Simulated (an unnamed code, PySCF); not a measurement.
Wanted: the gas-phase enthalpy of formation of [SiH3]C[SiH3] at 298 K. Reaction (SMILES): [SiH3]C[SiH3] + C (CH4) -> 2 C[SiH3] [methylsilane]; bond separation energy.

Each molecule is optimised on its own at B3LYP-D3(BJ)/def2-TZVP (unnamed code). Valence correlation only, unless marked. UHF or UKS for open shells. Spin-orbit coupling is left out. No relativistic terms. CBS(X,Y): correlation extrapolated as X^-3; Hartree-Fock from the larger set. The bracket is a focal-point correction in the basis named. Thermal terms are rigid-rotor harmonic-oscillator values from B3LYP-D3(BJ) frequencies (unnamed code or PySCF) at 298.15 K and 1 atm. 1 Eh = 627.5095 kcal/mol. PBE is always shown; the other two functionals were drawn at random. The atomisation route leaves out scalar relativity and anharmonic zero-point terms, the atoms' spin-orbit terms, and in the frozen-core level the core correlation. Atomic data: G2/97 table in ASE, which holds older values for B and Si.

Tabulated enthalpies of formation of the partners: C (CH4) -17.8 kcal/mol, ATcT 1.112; C[SiH3] -7.0 kcal/mol, G2/97 table. G2/97 and CRC values are older and not checked against later work.

```csv
level,computed ΔH of the reaction (kcal/mol),ΔHf by atomisation and measured atoms (kcal/mol)
PBE/def2-TZVPD (unnamed code),1.2,14.1
r2SCAN-D4/def2-TZVPD (unnamed code + dftd4),1.9,2.1
wB97X-V/def2-TZVPD (unnamed code),1.8,-5.2
"RI-MP2/CBS(cc-pV(T+d)Z,cc-pV(Q+d)Z)+[CCSD(T)-MP2]/cc-pV(T+d)Z (unnamed code)",2.2,-2.3
```

Problem. Derive ΔHf from the reaction at each level, and compare how far the levels part by the two routes.

Solution. 
The partners sum to 3.8 kcal/mol (products minus other reactants), so ΔHf = (3.8 - ΔH):
- PBE/def2-TZVPD: 2.6
- r2SCAN-D4/def2-TZVPD: 1.9
- wB97X-V/def2-TZVPD: 2.0
- RI-MP2/CBS(cc-pV(T+d)Z,cc-pV(Q+d)Z)+[CCSD(T)-MP2]/cc-pV(T+d)Z: 1.6
All levels span 1.0 kcal/mol by the reaction and 19.3 by atomisation; without PBE they span 0.4 and 7.3. The target has no sound value in the tables used.
